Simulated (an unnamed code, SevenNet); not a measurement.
# How the equilibrium lattice constant a of fluorite BaF₂ moves with the method

No measured value is used here.

```csv
level (code),value (Å)
SevenNet-0,6.274
LDA (unnamed code),6.045
BLYP (unnamed code),6.317
PBE (unnamed code),6.247
PBE-D3(BJ) (unnamed code),…
r²SCAN (unnamed code),…
r²SCAN-D4 (unnamed code),…
r²SCANh (unnamed code),6.187
Hartree–Fock (unnamed code),6.322
```

Task: Some entries are withheld; supply them.

Result: 
- PBE-D3(BJ) (unnamed code), value (Å): 6.207
- r²SCAN (unnamed code), value (Å): 6.194
- r²SCAN-D4 (unnamed code), value (Å): 6.182

Cutoffs and k meshes differ between the levels. The unnamed code's density-functional and Hartree–Fock values are scalar-relativistic unless marked +SOC, with PAW data made under PBE.

Machine-learned potentials (SevenNet-0) are trained on DFT data: a solid inside that data is no test of them.
